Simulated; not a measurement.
System: C3H6O, charge 0, singlet. C3H6O (propan-2-one, SMILES C(C)(C)=O).
B3LYP-D3(BJ)/def2-TZVP minimum from the program:
```
C
O 1 1.2088
C 1 1.5128 2 121.80
H 3 1.0873 1 110.09 2 0.36
H 3 1.0930 4 109.79 1 -121.49
H 3 1.0930 4 109.75 5 -117.13
C 1 1.5128 2 121.80 3 180.00
H 7 1.0873 1 110.09 2 0.36
H 7 1.0930 8 109.79 1 -121.49
H 7 1.0930 8 109.75 9 -117.13
```

Total energies in cc-pVDZ, 24 correlated electrons, 4 frozen orbitals. UHF or UKS for unpaired electrons; spin-orbit terms are left out. Correlated methods leave the cores frozen. No relativity.

```json
[
 {"method": "HF", "program": "unnamed code", "energy (Eh)": "-191.97750", "minus CCSDT(Q) (mEh)": "661.58"},
 {"method": "MP2", "program": "unnamed code", "energy (Eh)": "-192.57630", "minus CCSDT(Q) (mEh)": "62.78"},
 {"method": "CCSD", "program": "unnamed code", "energy (Eh)": "-192.61700", "minus CCSDT(Q) (mEh)": "22.07"},
 {"method": "CCSD(T)", "program": "unnamed code", "energy (Eh)": "-192.63669", "minus CCSDT(Q) (mEh)": "2.38"},
 {"method": "CCSDT(Q)", "program": "unnamed code", "energy (Eh)": "-192.63907", "minus CCSDT(Q) (mEh)": "0.00"}
]
```

Rough core times of the program's runs on a shared machine: CCSD(T) under 20 s, CCSDT(Q) 20 min.
